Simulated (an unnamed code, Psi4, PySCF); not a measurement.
Noncovalent pair: HCl (SMILES Cl) (first 2 atoms) with HCl (SMILES Cl); geometry from B3LYP-D3(BJ)/def2-TZVP, rigid monomers moved along the line of their centres of mass till Cl1···H4 is 4.48 Å.
(charge 0, multiplicity 1):
```xyz
4

Cl    -0.163     0.379    -0.102
H      0.964    -0.229    -0.196
Cl     0.647     0.019     5.569
H      0.274     0.204     4.351
```

Counterpoise-corrected where a basis set is named; no monomer relaxation. Rows marked so take none.

Correlated levels freeze the cores. CBS: X⁻³ extrapolation of the correlation energy, Hartree–Fock from the larger set. Rows in 6-31G* carry no dispersion term and start afresh at each structure (6-31G* with six Cartesian d functions).

Programs: unnamed code; Psi4 for SAPT; PySCF for 6-31G* rows, the dispersion terms.

```
level                                                                 interaction energy (meV)
--------------------------------------------------------------------  ------------------------
HF/aug-cc-pV(D+d)Z                                                                       -12.0
BP86/6-31G* (no counterpoise)                                                            -10.3
B3LYP/6-31G* (no counterpoise)                                                           -11.5
B3LYP-D3(BJ)/def2-TZVPPD                                                                 -13.9
B3LYP-D4/def2-TZVPPD                                                                         ?
PBE0/def2-TZVPPD                                                                         -12.1
SCS-MP2/aug-cc-pV(Q+d)Z                                                                  -13.9
MP2/CBS(aug-cc-pV(T+d)Z, aug-cc-pV(Q+d)Z) + ΔCCSD(T)/aug-cc-pV(T+d)Z                     -14.4
SAPT0/jun-cc-pV(D+d)Z                                                                    -14.4
```

Question: Some entries are withheld; supply them.

Answer: 
- B3LYP-D4/def2-TZVPPD, interaction energy (meV): -13.5
